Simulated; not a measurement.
Input file:

```yaml
crystal:
  periodic: [false, false, false]
  atoms:
    - {symbol: B, position_ang: [0.000000, 0.000000, 0.000000]}
    - {symbol: H, position_ang: [1.193377, 0.014556, -0.000258]}
    - {symbol: H, position_ang: [-0.609294, 1.026213, -0.002837]}
    - {symbol: H, position_ang: [-0.584082, -1.040768, 0.003095]}
basis:
  gaussian: {orbitals: cc-pVDZ}
hamiltonian: {xc: r2scan}
correlation: {method: sc_nevpt2, electrons: outside_noble_gas, active_space: {window: {electrons: 2, orbitals: 2}}}
```

```sh
$ dft run in.yaml --threads 1 --pin off --events-out ev --progress --plain --max-ram 2393MiB
```

How does this run end?

Refused. The input was made wrong on purpose (active space on a functional), so the run isn't a sound calculation of what was asked.
```
Error: invalid value for `correlation.active_space`: it starts from restricted Hartree–Fock orbitals; set hamiltonian.xc: hf without magnetization.spin_polarized
```

Time and hardware: the run behind this (4 atoms in its input) lasted 0.03 s of wall time on one thread of Intel Xeon 6975P-C. The host was shared, so the time is rough. The program was a development build.
